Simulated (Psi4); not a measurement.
# MgHCl (SMILES [MgH][Cl]): CASSCF(6,6)/cc-pwCVDZ (nat orbs yes)

What is the energy difference between two shapes of MgHCl at CASSCF(6,6)/cc-pwCVDZ (nat orbs yes)? 

The results are computed with Psi4 1.11.

## Step 1: The system as given

MgHCl: 3 atoms, total charge 0, spin state singlet. SMILES: `[MgH][Cl]`. The coordinates come from a PBE0-D4/def2-TZVP relaxation.

Bond lengths: Mg1–Cl2 2.187 Å, Mg1–H3 1.686 Å. Angles: Cl2–Mg1–H3 179.9°.

## Step 2: The energy at CASSCF(6,6)/cc-pwCVDZ (nat orbs yes)

Input file clhmg.json:

```json
{
 "schema_name": "qcschema_input",
 "schema_version": 1,
 "molecule": {
  "schema_name": "qcschema_molecule",
  "schema_version": 2,
  "symbols": ["Mg", "Cl", "H"],
  "geometry": [-0.28345892, -0.00377945, -0.15609138, 3.3382012, -0.50172229, 1.77161824, -3.07552927, 0.38304749, -1.64066022],
  "molecular_charge": 0,
  "molecular_multiplicity": 1,
  "fix_symmetry": "c1",
  "fix_com": true,
  "fix_orientation": true
 },
 "driver": "energy",
 "model": {
  "method": "casscf",
  "basis": "cc-pwCVDZ"
 },
 "keywords": {
  "reference": "rhf",
  "scf_type": "pk",
  "restricted_docc": [12],
  "mcscf_type": "conv",
  "mcscf_algorithm": "ts",
  "mcscf_maxiter": 40,
  "active": [6],
  "nat_orbs": true,
  "mcscf_r_convergence": 0.0001,
  "mcscf_e_convergence": 1e-06
 }
}
```

The run is started by

```sh
psi4 --qcschema clhmg.json -n 1 --memory 1600MB
```

stdout:

```text
[...]
  Running in c1 symmetry.
[...]
  Nuclear repulsion =   55.450201820996355
[...]
  Multiplicity = 1
[...]
  Nalpha       = 15
  Nbeta        = 15
[...]
    Number of basis functions: 59
[...]
   @RHF iter   1:  -659.73217985229178   -6.16446e-01   4.59152e-03 DIIS/ADIIS
[...]
   @RHF iter  10:  -659.76165024199781   -2.72848e-12   2.93471e-09 DIIS
[...]
    Orbital Energies [Eh]
    ---------------------
    Doubly Occupied:
       1A   -104.786174     2A    -49.069474     3A    -10.511849
       4A     -7.978383     5A     -7.977121     6A     -7.977121
       7A     -3.808255     8A     -2.328249     9A     -2.328249
      10A     -2.326646    11A     -1.034460    12A     -0.483315
      13A     -0.435705    14A     -0.435705    15A     -0.410843
[...]
      Warning! Maxstep = 0.55, scaling to 0.50
   @MCSCF  2:   -659.781406120394   -1.7785e-02  2.58e-03  1.27e-07   10    1  TS
[...]
   @MCSCF Final Energy: -659.794017505780744
[...]
    Warning: Norm of correction (root 0) is < 1.0E-13
   @CI  1:     0   -659.794017505781   0.0000E+00   2.7075E-13 c
   ==> Energetics <==
    SCF energy =         -659.761650241997813
    Total MCSCF energy = -659.794017505780744
[...]
 Multipole Moments:
 ------------------------------------------------------------------------------------
     Multipole            Electronic (a.u.)      Nuclear  (a.u.)        Total (a.u.)
 ------------------------------------------------------------------------------------
 L = 1.  Multiply by 2.5417464519 to convert [e a0] to [Debye]
 Dipole X            :        -50.8975699           50.2723841           -0.6251858
 Dipole Y            :          8.2702866           -8.1915848            0.0787018
 Dipole Z            :        -26.9403969           26.6037533           -0.3366436
 Magnitude           :                                                    0.7144089
[...]
```

The result, in JSON:

```text
{
 "driver": "energy",
 "model": {
  "method": "casscf",
  "basis": "cc-pwCVDZ"
 },
 "success": true,
 "return_result": -659.7940175057809,
 "properties": {
  "calcinfo_nbasis": 59,
  "calcinfo_nmo": 59,
  "calcinfo_nalpha": 15,
  "calcinfo_nbeta": 15,
  "calcinfo_natom": 3,
  "nuclear_repulsion_energy": 55.450201820996355,
  "return_energy": -659.7940175057809,
  "scf_one_electron_energy": -1026.6406086422878,
  "scf_two_electron_energy": 311.4287565792937,
  "scf_dipole_moment": [-0.5790685032890082, 0.07804163619687898, -0.3090633652155539],
  "scf_total_energy": -659.7616502419978,
  "scf_iterations": 10
 }
}
```

It took 14 s on 1 thread of Intel Xeon Platinum 8375C at 2.90GHz (Ice Lake), shared host; peak memory 0.38 GiB.

## Step 3: The distorted shape at the same level

Input file calc.in:

```
memory 1600 MB

molecule m {
  Mg    -0.133554     0.018772    -0.086072
  Cl     1.749128    -0.270720     0.913179
  H     -1.626592     0.224021    -0.860607
  symmetry c1
  no_reorient
  no_com
}

set reference rhf
set scf_type pk
set restricted_docc [12]
set mcscf_type conv
set mcscf_algorithm ts
set mcscf_maxiter 40
set active [6]
set nat_orbs true
set mcscf_r_convergence 0.0001
set mcscf_e_convergence 1e-06

e_tot, wfn = energy("casscf/cc-pwCVDZ", return_wfn=True)
```

The run is started by

```sh
psi4 -i calc.in -o calc.out -n 1
```

calc.out:

```text
[...]
  Running in c1 symmetry.
[...]
  Nuclear repulsion =   56.274012487144581
[...]
  Multiplicity = 1
[...]
  Nalpha       = 15
  Nbeta        = 15
[...]
    Number of basis functions: 59
[...]
   @RHF iter   1:  -659.73217257393333   -6.03522e-01   4.58653e-03 DIIS/ADIIS
[...]
   @RHF iter  10:  -659.76105327156210   -2.84217e-12   2.85551e-09 DIIS
[...]
    Orbital Energies [Eh]
    ---------------------
    Doubly Occupied:
       1A   -104.787730     2A    -49.066362     3A    -10.513908
       4A     -7.980474     5A     -7.979135     6A     -7.979135
       7A     -3.805938     8A     -2.325804     9A     -2.325804
      10A     -2.324631    11A     -1.038675    12A     -0.487122
      13A     -0.439196    14A     -0.439196    15A     -0.408744
[...]
      Warning! Maxstep = 0.61, scaling to 0.50
   @MCSCF  2:   -659.778939771780   -1.5931e-02  2.16e-03  1.79e-07   11    1  TS
[...]
   @MCSCF Final Energy: -659.793494217151192
[...]
    Warning: Norm of correction (root 0) is < 1.0E-13
   @CI  1:     0   -659.793494217151   0.0000E+00   1.8731E-13 c
   ==> Energetics <==
    SCF energy =         -659.761053271562105
    Total MCSCF energy = -659.793494217151192
[...]
 Multipole Moments:
 ------------------------------------------------------------------------------------
     Multipole            Electronic (a.u.)      Nuclear  (a.u.)        Total (a.u.)
 ------------------------------------------------------------------------------------
 L = 1.  Multiply by 2.5417464519 to convert [e a0] to [Debye]
 Dipole X            :        -50.6407096           50.0889597           -0.5517499
 Dipole Y            :          7.9575159           -7.8479476            0.1095683
 Dipole Z            :        -26.0690969           25.7580480           -0.3110489
 Magnitude           :                                                    0.6427943
[...]
```

Wall time 15 s (1 thread of Intel Xeon Platinum 8375C at 2.90GHz (Ice Lake), shared host); peak memory 0.38 GiB.

## Step 4: What came out

At CASSCF(6,6)/cc-pwCVDZ (nat orbs yes):

| quantity | value |
| --- | --- |
| first shape: total energy | -659.79402 Eh |
| first shape: dipole moment (correlated density) | 1.82 D |
| distorted shape: total energy | -659.79349 Eh |
| distorted shape: dipole moment (correlated density) | 1.63 D |
| energy change with the atoms displaced | 0.014 eV |

What this shows: With the atoms displaced the energy rises by 0.01 eV (0.3 kcal/mol). The first shape isn't relaxed at this level, so the change isn't measured from a minimum.
